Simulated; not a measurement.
Pulling on the Si1–H2 bond in SiH4 (SMILES [SiH4]) (multiplicity 1 held, fragments rigid). Energies count from the point at 1.480 Å.
Geometry at that point (charge 0, multiplicity 1):
```xyz
5

Si     0.000     0.000     0.000
H     -0.184    -1.146    -0.918
H     -0.739     1.172    -0.521
H      1.440     0.328     0.098
H     -0.518    -0.354     1.341
```

Signs of static correlation in cc-pV(D+d)Z, with CASSCF(2,2), from runs.

```json
[
 {"R (Å)": "1.184", "T1 of restricted CCSD": "0.010", "⟨S²⟩ of UHF": "0.000", "largest double amplitude of restricted CCSD": "0.032", "weight of the CASSCF reference in MRCISD": "0.935", "CASSCF natural occupations": "1.99 0.01"},
 {"R (Å)": "1.332", "T1 of restricted CCSD": "0.010", "⟨S²⟩ of UHF": "0.000", "largest double amplitude of restricted CCSD": "0.032", "weight of the CASSCF reference in MRCISD": "0.935", "CASSCF natural occupations": "1.99 0.01"},
 {"R (Å)": "1.480", "T1 of restricted CCSD": "0.010", "⟨S²⟩ of UHF": "0.000", "largest double amplitude of restricted CCSD": "0.032", "weight of the CASSCF reference in MRCISD": "0.935", "CASSCF natural occupations": "1.98 0.02"},
 {"R (Å)": "1.628", "T1 of restricted CCSD": "0.011", "⟨S²⟩ of UHF": "0.000", "largest double amplitude of restricted CCSD": "0.053", "weight of the CASSCF reference in MRCISD": "0.935", "CASSCF natural occupations": "1.97 0.03"},
 {"R (Å)": "1.776", "T1 of restricted CCSD": "0.011", "⟨S²⟩ of UHF": "0.000", "largest double amplitude of restricted CCSD": "0.077", "weight of the CASSCF reference in MRCISD": "0.936", "CASSCF natural occupations": "1.96 0.04"},
 {"R (Å)": "1.998", "T1 of restricted CCSD": "0.014", "⟨S²⟩ of UHF": "0.000", "largest double amplitude of restricted CCSD": "?", "weight of the CASSCF reference in MRCISD": "0.936", "CASSCF natural occupations": "1.93 0.07"},
 {"R (Å)": "2.220", "T1 of restricted CCSD": "0.018", "⟨S²⟩ of UHF": "0.163", "largest double amplitude of restricted CCSD": "0.174", "weight of the CASSCF reference in MRCISD": "0.936", "CASSCF natural occupations": "1.89 0.11"},
 {"R (Å)": "2.590", "T1 of restricted CCSD": "0.029", "⟨S²⟩ of UHF": "0.684", "largest double amplitude of restricted CCSD": "0.286", "weight of the CASSCF reference in MRCISD": "0.936", "CASSCF natural occupations": "1.78 0.22"},
 {"R (Å)": "2.961", "T1 of restricted CCSD": "0.045", "⟨S²⟩ of UHF": "0.882", "largest double amplitude of restricted CCSD": "?", "weight of the CASSCF reference in MRCISD": "0.936", "CASSCF natural occupations": "1.61 0.39"},
 {"R (Å)": "3.405", "T1 of restricted CCSD": "0.066", "⟨S²⟩ of UHF": "0.965", "largest double amplitude of restricted CCSD": "0.597", "weight of the CASSCF reference in MRCISD": "0.935", "CASSCF natural occupations": "1.39 0.61"},
 {"R (Å)": "3.997", "T1 of restricted CCSD": "0.086", "⟨S²⟩ of UHF": "0.996", "largest double amplitude of restricted CCSD": "0.787", "weight of the CASSCF reference in MRCISD": "0.935", "CASSCF natural occupations": "1.19 0.81"},
 {"R (Å)": "4.737", "T1 of restricted CCSD": "0.095", "⟨S²⟩ of UHF": "1.003", "largest double amplitude of restricted CCSD": "0.918", "weight of the CASSCF reference in MRCISD": "0.935", "CASSCF natural occupations": "1.07 0.93"}
]
```

### Question
Complete the blanks.

### Answer

- 1.998, largest double amplitude of restricted CCSD: 0.121
- 2.961, largest double amplitude of restricted CCSD: 0.422

Doubts at one or more of the structures used: a restricted determinant that unrestricted orbitals would lower (R-CCSD(T)/cc-pV(D+d)Z); other coupled-cluster roots lie near (R-CCSD(T)/cc-pV(D+d)Z); T1 above 0.05 (R-CCSD(T)/cc-pV(D+d)Z, U-CCSD(T)/cc-pV(D+d)Z); a spin-contaminated determinant (U-CCSD(T)/cc-pV(D+d)Z).
